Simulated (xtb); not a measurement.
CH4N, charge +1, triplet, geometry from GFN2-xTB of the parent state (a state made from the parent by changing its charge; the spin is typed, not shown lowest); GFN2-xTB in xtb.

The xtb input:
```
$ xtb mol.xyz --gfn 2 --chrg 1 --uhf 2 --json

# file mol.xyz
6

C      0.05090308     0.60657921     0.04088531
N      0.00214245    -0.78641762     0.06273665
H     -0.95624751     1.05804230     0.01396982
H     -0.49330169    -1.14841740    -0.75166274
H      0.58554129     0.96413175     0.92219723
H      0.54359232     0.99169139    -0.86897269
```

Question: Write the output that xtb gives for this input, abridged.

Answer: 
```
   ID    Z sym.   atoms
    1    6 C      1
    2    7 N      2
    3    1 H      3-6

           -------------------------------------------------
          |                Calculation Setup                |
           -------------------------------------------------

           -------------------------------------------------
          |                 G F N 2 - x T B                 |
           -------------------------------------------------

          ...................................................
          :                      SETUP                      :
          :.................................................:
          :  # basis functions                  12          :
          :  # atomic orbitals                  12          :
          :  # shells                            8          :
          :  # electrons                        12          :
          :  max. iterations                   250          :
          :  Hamiltonian                  GFN2-xTB          :
          :  restarted?                      false          :
          :  GBSA solvation                  false          :
          :  PC potential                    false          :
          :  electronic temp.          300.0000000     K    :
          :  accuracy                    1.0000000          :
          :  -> integral cutoff          0.2500000E+02      :
          :  -> integral neglect         0.1000000E-07      :
          :  -> SCF convergence          0.1000000E-05 Eh   :
          :  -> wf. convergence          0.1000000E-03 e    :
          :  Broyden damping             0.4000000          :
          :  net charge                          1          :
          :  unpaired electrons                  2          :
          ...................................................

 iter      E             dE          RMSdq      gap      omega  full diag
   1     -6.4526234 -0.645262E+01  0.429E+00   12.72       0.0  T
   2     -6.4852982 -0.326748E-01  0.283E+00   13.47       1.0  T
   3     -6.5291172 -0.438191E-01  0.129E+00   13.32       1.0  T
   4     -6.5299983 -0.881042E-03  0.693E-01   13.43       1.0  T
   5     -6.5329188 -0.292056E-02  0.927E-02   13.38       1.0  T
   6     -6.5329191 -0.229277E-06  0.415E-02   13.39       1.0  T
   7     -6.5329204 -0.135452E-05  0.453E-03   13.39       9.0  T
   8     -6.5329205 -0.345890E-07  0.178E-03   13.39      22.9  T
   9     -6.5329205 -0.105972E-07  0.287E-04   13.39     142.3  T
  10     -6.5329205 -0.812319E-10  0.554E-05   13.39     736.6  T

   *** convergence criteria satisfied after 10 iterations ***

 transition dipole moment (au) for excitation:           6           7
     X       Y       Z
  -0.0616   0.0027   0.0362  total (au/Debye):    0.071   0.182
 dE (eV)             :    0.914
 oscillator strength :  0.16190E-03

         :::::::::::::::::::::::::::::::::::::::::::::::::::::
         ::                     SUMMARY                     ::
         :::::::::::::::::::::::::::::::::::::::::::::::::::::
         :: total energy              -6.451316053389 Eh    ::
         :: gradient norm              0.101266702425 Eh/a0 ::
         :: HOMO-LUMO gap             13.388287669389 eV    ::
         ::.................................................::
         :: SCC energy                -6.532920440784 Eh    ::
         :: -> isotropic ES            0.128814543346 Eh    ::
         :: -> anisotropic ES         -0.015204406667 Eh    ::
         :: -> anisotropic XC          0.009640509417 Eh    ::
         :: -> dispersion             -0.000797008617 Eh    ::
         :: repulsion energy           0.081604387395 Eh    ::
         :: add. restraining           0.000000000000 Eh    ::
         :: total charge               1.000000000000 e     ::
         :::::::::::::::::::::::::::::::::::::::::::::::::::::

           -------------------------------------------------
          |                Property Printout                |
           -------------------------------------------------

    * Orbital Energies and Occupations

         #    Occupation            Energy/Eh            Energy/eV
      -------------------------------------------------------------
         1        2.0000           -0.9304587             -25.3191
         2        2.0000           -0.8571141             -23.3233
         3        2.0000           -0.8137533             -22.1434
         4        2.0000           -0.7918376             -21.5470
         5        2.0000           -0.7651886             -20.8218
         6        1.0000           -0.6983307             -19.0025
         7        1.0000           -0.6647331             -18.0883 (HOMO)
         8                         -0.1727226              -4.7000 (LUMO)
         9                         -0.1194801              -3.2512
        10                         -0.0903670              -2.4590
        11                         -0.0896941              -2.4407
        12                         -0.0165865              -0.4513
      -------------------------------------------------------------
                  HL-Gap            0.4920105 Eh           13.3883 eV
             Fermi-level           -0.5756470 Eh          -15.6642 eV

     #   Z          covCN         q      C6AA      α(0)
     1   6 C        3.679    -0.067    22.008     6.720
     2   7 N        1.769     0.014    21.656     6.891
     3   1 H        0.923     0.250     0.876     1.464
     4   1 H        0.860     0.295     0.729     1.337
     5   1 H        0.924     0.257     0.852     1.444
     6   1 H        0.923     0.250     0.876     1.464

 Mol. C6AA /au·bohr⁶  :        168.417725
 Mol. C8AA /au·bohr⁸  :       3565.355370
 Mol. α(0) /au        :         19.319186

Wiberg/Mayer (AO) data.
largest (>0.10) Wiberg bond orders for each atom

 ---------------------------------------------------------------------------
     #   Z sym  total        # sym  WBO       # sym  WBO       # sym  WBO
 ---------------------------------------------------------------------------
     1   6 C    3.932 --     2 N    1.542     5 H    0.808     6 H    0.784
                             3 H    0.784
     2   7 N    2.742 --     1 C    1.542     4 H    0.882     3 H    0.115
                             6 H    0.115
     3   1 H    0.918 --     1 C    0.784     2 N    0.115
     4   1 H    0.911 --     2 N    0.882
     5   1 H    0.925 --     1 C    0.808
     6   1 H    0.918 --     1 C    0.784     2 N    0.115
 ---------------------------------------------------------------------------

Topologies differ in total number of bonds
Writing topology from bond orders to xtbtopo.mol

molecular dipole:
                 x           y           z       tot (Debye)
 q only:       -0.192       0.699      -0.380
   full:       -0.260       0.791      -0.500       2.470
molecular quadrupole (traceless):
                xx          xy          yy          xz          yz          zz
 q only:       -1.406       1.026       2.215       0.676       1.438      -0.809
  q+dip:       -1.395       1.150       1.626       1.207       1.669      -0.231
   full:       -1.236       1.104       1.516       1.016       1.619      -0.279

           -------------------------------------------------
          | TOTAL ENERGY               -6.451316053389 Eh   |
          | GRADIENT NORM               0.101266702425 Eh/α |
          | HOMO-LUMO GAP              13.388287669389 eV   |
           -------------------------------------------------

normal termination of xtb
```
